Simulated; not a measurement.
Program: an electronic-structure code.

input.yaml

```yaml
crystal:
  periodic: [false, false, false]
  atoms:
    - { symbol: Si, position_ang: [-0.5618, -0.2202, 0.1221] }
    - { symbol: H, position_ang: [0.6049, 0.782, 1.195] }
    - { symbol: "N", position_ang: [0.6983, 0.3043, -0.8134] }
    - { symbol: H, position_ang: [1.0774, 0.8908, 0.3393] }
    - { symbol: H, position_ang: [-1.9201, 0.2676, 0.3173] }
    - { symbol: Cl, position_ang: [-0.7173, -2.1704, 0.6504] }
    - { symbol: H, position_ang: [0.8187, 0.1458, -1.8108] }
magnetization:
  spin_polarized: true
basis:
  gaussian: { orbitals: "6-31G*" }
hamiltonian:
  xc: b3lyp
md:
  timestep: 0.5
  n_steps: 25
  ensemble: nvt_langevin
  temperature: 100.0
  initial_velocities: maxwell_boltzmann
  seed: 243667
  temperature_schedule: [{ n_steps: 500, end_temperature: 100.0 }]
```

Launched with:

```bash
$ dft run input.yaml --threads 1 --pin off --max-ram 2048MiB --backend cpu --events-out ev --progress --plain --runs-dir out
```

Does this input run?

The input was rejected before any iteration.

```
Error: invalid value for `md.temperature_schedule`: takes 500 steps (the sum of its n_steps), more than the run's md.n_steps: 25 — raise that, or shorten the schedule
```

The B3LYP/6-31G* dynamics run behind this (7 atoms in its input) lasted 0.02 s of wall time on one thread of AMD EPYC 9R45 (Zen 5). The host was shared with other jobs. The program was a development build.
